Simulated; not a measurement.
Chalcopyrite AgGaSe2, treated with r²SCAN (plane waves, PAW).

Settings: plane-wave cutoff 560 eV, 8×8×8 k mesh, Fermi–Dirac smearing 0.01 eV, no spin polarisation, scalar-relativistic PAW data made under PBE.

Energies at three volumes about the minimum:

```
V (Å³/atom)  E − E_lowest (meV/atom)
-----------  -----------------------
24.377                          1.85
24.875                          0.00
25.372                          1.73
```

Question: Fit a parabola by hand: where is the minimum, and what is the bulk modulus?

Answer: Slopes: (0.00 − 1.85)/(24.875 − 24.377) = -3.715 and (1.73 − 0.00)/(25.372 − 24.875) = 3.481 meV/Å³. Curvature E″ = 2 × (3.481 − (-3.715))/(25.372 − 24.377) = 14.464 meV/Å⁶. From the middle of the first interval, the slope vanishes at V0 = 24.6260 − (-3.715)/14.464 = 24.883 Å³/atom. B = V0 E″ = 24.883 × 14.464 meV/Å³ × 0.1602 GPa per meV/Å³ = 57.7 GPa. The full Birch–Murnaghan fit to all volumes gives V0 = 24.873 Å³/atom and B0 = 57.4 GPa.

Shape and atoms are relaxed at each volume.
